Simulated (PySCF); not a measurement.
# UCISD/STO-6G run of [BPH4]− (SMILES [BH2-]P)

What is the vertical ionisation energy of [BPH4]− at UCISD/STO-6G? The job is set up through a Python script.

The results are computed with PySCF 2.14.0.

4 further runs of the same task are left out: 4 set aside as unsound or not needed.

## (1) The structure to begin with

The species is [BPH4]− (6 atoms), meant as a doublet with charge -1. SMILES: `[BH2-]P`. The shape is that of a GFN2-xTB optimisation.

Bond lengths: B1–P2 1.844 Å, B1–H3 1.195 Å, B1–H4 1.190 Å, P2–H5 1.440 Å, P2–H6 1.441 Å. Angles: B1–P2–H5 104.9°, B1–P2–H6 105.2°, P2–B1–H3 122.3°, P2–B1–H4 117.6°, H5–P2–H6 84.4°, H3–B1–H4 120.1°.

## (2) A single-point energy at UCISD/STO-6G

run.py

```python
from pyscf import gto, scf, ci

molecule = gto.Mole()
molecule.atom = '''
B    0.058330  -0.904490  -0.063420
P    0.594500   0.859390  -0.069700
H   -1.074820  -1.226640   0.137320
H    0.887520  -1.733390  -0.266300
H   -0.421990   1.553630  -0.816460
H   -0.043540   1.451500   1.078550
'''
molecule.basis = 'sto-6g'
molecule.spin = 1
molecule.max_memory = 1860
molecule.verbose = 4
molecule.charge = -1
molecule.build()

mf = scf.UHF(molecule)
mf.conv_tol = 1e-10
mf.kernel()
if not mf.converged:
    mf = mf.newton().run(mf.mo_coeff, mf.mo_occ)

cisd = ci.CISD(mf, frozen=6)
cisd.kernel()
e_tot = cisd.e_tot
print('E = %.10f Eh' % e_tot)
```

On the command line:

```
OMP_NUM_THREADS=1 python run.py
```

The log of the run:

```text
PySCF version 2.14.0

[INPUT] num. atoms = 6
[INPUT] num. electrons = 25
[INPUT] charge = -1
[INPUT] spin (= nelec alpha-beta = 2S) = 1
[INPUT] symmetry False subgroup None
[INPUT] Mole.unit = angstrom
[INPUT] Symbol           X                Y                Z      unit          X                Y                Z       unit  Magmom
[INPUT]  1 B      0.058330000000  -0.904490000000  -0.063420000000 AA    0.110227724846  -1.709238382408  -0.119846430820 Bohr   0.0
[INPUT]  2 P      0.594500000000   0.859390000000  -0.069700000000 AA    1.123442181054   1.624011734190  -0.131713910882 Bohr   0.0
[INPUT]  3 H     -1.074820000000  -1.226640000000   0.137320000000 AA   -2.031115433205  -2.318013653436   0.259497191425 Bohr   0.0
[INPUT]  4 H      0.887520000000  -1.733390000000  -0.266300000000 AA    1.677169730074  -3.275632367060  -0.503234066972 Bohr   0.0
[INPUT]  5 H     -0.421990000000   1.553630000000  -0.816460000000 AA   -0.797445527305   2.935935198908  -1.542885791662 Bohr   0.0
[INPUT]  6 H     -0.043540000000   1.451500000000   1.078550000000 AA   -0.082278675464   2.742937469806   2.038164111650 Bohr   0.0

nuclear repulsion = 46.1808073952251
number of shells = 12
number of NR pGTOs = 108
number of NR cGTOs = 18
basis = sto-6g
ecp = {}

[... 69 lines left out ...]
converged SCF energy = -366.283217573569  <S^2> = 0.76711741  2S+1 = 2.0170448
[... 1 line left out ...]
******** <class 'pyscf.ci.ucisd.UCISD'> ********
CISD nocc = (np.int64(7), np.int64(6)), nmo = (12, 12)
frozen orbitals 6
max_cycle = 50
direct = 0
conv_tol = 1e-09
max_cycle = 50
max_space = 12
lindep = 0
nroots = 1
Init t2, MP2 energy = -0.0653984910440871
UCISD converged
E(UCISD) = -366.3747803679007  E_corr = -0.09156279433121667
E = -366.3747803679 Eh
```

It took 1.1 s on 1 thread of AMD EPYC 7R43 (Zen 3), shared host; peak memory 0.1 GiB.

## (3) Singlet neutral BPH4, same level

mol.xyz

```xyz
6
BH4P
B      0.058330    -0.904490    -0.063420
P      0.594500     0.859390    -0.069700
H     -1.074820    -1.226640     0.137320
H      0.887520    -1.733390    -0.266300
H     -0.421990     1.553630    -0.816460
H     -0.043540     1.451500     1.078550
```

run.py

```python
from pyscf import gto, scf, ci

mol = gto.Mole()
mol.atom = 'mol.xyz'
mol.spin = 0
mol.verbose = 4
mol.basis = 'sto-6g'
mol.max_memory = 1860
mol.build()

mf = scf.RHF(mol)
mf.conv_tol = 1e-10
mf.kernel()
if not mf.converged:
    mf = mf.newton().run(mf.mo_coeff, mf.mo_occ)

cisd = ci.CISD(mf, frozen=6)
cisd.kernel()
e_final = cisd.e_tot
print(f'total energy: {e_final:.8f} hartree')
```

On the command line:

```
OMP_NUM_THREADS=1 python run.py
```

The log of the run:

```text
PySCF version 2.14.0

[INPUT] num. atoms = 6
[INPUT] num. electrons = 24
[INPUT] charge = 0
[INPUT] spin (= nelec alpha-beta = 2S) = 0
[INPUT] symmetry False subgroup None
[INPUT] Mole.unit = angstrom
[INPUT] Symbol           X                Y                Z      unit          X                Y                Z       unit  Magmom
[INPUT]  1 B      0.058330000000  -0.904490000000  -0.063420000000 AA    0.110227724846  -1.709238382408  -0.119846430820 Bohr   0.0
[INPUT]  2 P      0.594500000000   0.859390000000  -0.069700000000 AA    1.123442181054   1.624011734190  -0.131713910882 Bohr   0.0
[INPUT]  3 H     -1.074820000000  -1.226640000000   0.137320000000 AA   -2.031115433205  -2.318013653436   0.259497191425 Bohr   0.0
[INPUT]  4 H      0.887520000000  -1.733390000000  -0.266300000000 AA    1.677169730074  -3.275632367060  -0.503234066972 Bohr   0.0
[INPUT]  5 H     -0.421990000000   1.553630000000  -0.816460000000 AA   -0.797445527305   2.935935198908  -1.542885791662 Bohr   0.0
[INPUT]  6 H     -0.043540000000   1.451500000000   1.078550000000 AA   -0.082278675464   2.742937469806   2.038164111650 Bohr   0.0

nuclear repulsion = 46.1808073952251
number of shells = 12
number of NR pGTOs = 108
number of NR cGTOs = 18
basis = sto-6g
ecp = {}

******** <class 'pyscf.scf.hf.RHF'> ********
method = RHF
initial guess = minao
damping factor = 0
level_shift factor = 0
DIIS = <class 'pyscf.scf.diis.CDIIS'>
diis_start_cycle = 1
diis_space = 8
diis_damp = 0
SCF conv_tol = 1e-10
SCF conv_tol_grad = None
SCF max_cycles = 50
direct_scf = True
direct_scf_tol = 1e-13
Set gradient conv threshold to 1e-05
Initial guess from minao.
init E= -366.153936840879
  HOMO = -0.189570100989201  LUMO = 0.0824378055489969  gap/eV = 7.40171
cycle= 1 E= -366.413493693483  delta_E= -0.26  |g|= 0.228  |ddm|= 2.57
  HOMO = -0.229979846578605  LUMO = 0.177300315500933  gap/eV = 11.08266
cycle= 2 E= -366.439211516035  delta_E= -0.0257  |g|= 0.0513  |ddm|= 0.426
  HOMO = -0.260050454247956  LUMO = 0.205242624228497  gap/eV = 12.66127
cycle= 3 E= -366.440642622723  delta_E= -0.00143  |g|= 0.013  |ddm|= 0.104
  HOMO = -0.257545106846037  LUMO = 0.204234359148069  gap/eV = 12.56566
cycle= 4 E= -366.440766465283  delta_E= -0.000124  |g|= 0.00153  |ddm|= 0.0368
  HOMO = -0.257418983710145  LUMO = 0.204676428922692  gap/eV = 12.57426
cycle= 5 E= -366.440768786519  delta_E= -2.32e-06  |g|= 0.000263  |ddm|= 0.0052
  HOMO = -0.257552087143944  LUMO = 0.204632516580211  gap/eV = 12.57668
cycle= 6 E= -366.44076884974  delta_E= -6.32e-08  |g|= 2.79e-05  |ddm|= 0.000975
  HOMO = -0.25754223896995  LUMO = 0.204657744889351  gap/eV = 12.57710
cycle= 7 E= -366.440768850344  delta_E= -6.05e-10  |g|= 6.57e-06  |ddm|= 8.24e-05
  HOMO = -0.257542133044193  LUMO = 0.204656412182943  gap/eV = 12.57706
cycle= 8 E= -366.440768850381  delta_E= -3.69e-11  |g|= 9.02e-07  |ddm|= 2.47e-05
  HOMO = -0.257542165384814  LUMO = 0.204656458436837  gap/eV = 12.57707
Extra cycle  E= -366.440768850382  delta_E= -7.96e-13  |g|= 4.64e-07  |ddm|= 2.35e-06
converged SCF energy = -366.440768850382

******** <class 'pyscf.ci.cisd.RCISD'> ********
CISD nocc = 6, nmo = 12
frozen orbitals 6
max_cycle = 50
direct = 0
conv_tol = 1e-09
max_cycle = 50
max_space = 12
lindep = 0
nroots = 1
Init t2, MP2 energy = -0.0715382468205649
RCISD converged
E(RCISD) = -366.5384540022933  E_corr = -0.09768515191113952
total energy: -366.53845400 hartree
```

Wall time 0.99 s (1 thread of AMD EPYC 7R43 (Zen 3), shared host); peak memory 0.1 GiB.

## (4) What came out

Level: UCISD/STO-6G, 6 core orbitals frozen.

| quantity | value |
| --- | --- |
| doublet [BPH4]−: total energy | -366.37478 Eh |
| doublet [BPH4]−: HOMO energy (Hartree–Fock orbitals) (highest over α and β) | 3.02 eV |
| doublet [BPH4]−: LUMO energy (Hartree–Fock orbitals) (lowest over α and β) | 17.01 eV |
| doublet [BPH4]−: correlation energy (6 core orbitals frozen) | -91.6 mEh |
| doublet [BPH4]−: ⟨S²⟩ of the reference determinant | 0.767 |
| singlet neutral BPH4: total energy | -366.53845 Eh |
| singlet neutral BPH4: dipole moment (Hartree–Fock density) | 0.75 D |
| singlet neutral BPH4: HOMO energy (Hartree–Fock orbitals) | -7.01 eV |
| singlet neutral BPH4: LUMO energy (Hartree–Fock orbitals) | 5.57 eV |
| singlet neutral BPH4: HOMO–LUMO gap (Hartree–Fock orbitals) | 12.58 eV |
| singlet neutral BPH4: correlation energy (6 core orbitals frozen) | -97.7 mEh |
| vertical detachment energy (to the singlet neutral) | -4.454 eV |

**Reading.** The species is unbound against losing an electron at this level, by 4.45 eV (−103 kcal/mol); missing correlation or diffuse functions can give that sign where the real anion is bound. Only the singlet of the ionised species was computed; a triplet could lie lower. In a minimal basis such a difference can be off by several eV, whatever the method. The HOMO (doublet [BPH4]−) lies at positive energy, 3.02 eV: the electron is unbound at this level or held by a compact basis; values depend on the basis.
